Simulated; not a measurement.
# How the longitudinal phonon frequency at L of fcc Ag moves with the method

No measured value is used here.

| level (code) | value (cm⁻¹) | cell (Å³/atom) |
|---|---|---|
| LDA | 189 | 16.01 |
| PBE | 158 | 17.84 |
| PBEsol | … | 16.66 |
| r²SCAN | 166 | 17.28 |

Question: Complete the blanks.

Answer: 
- PBEsol, value (cm⁻¹): 178

Each level is taken at its own relaxed cell. Cutoffs differ between the levels. The program's density-functional and Hartree–Fock values are scalar-relativistic unless marked +SOC, with PAW data made under PBE.
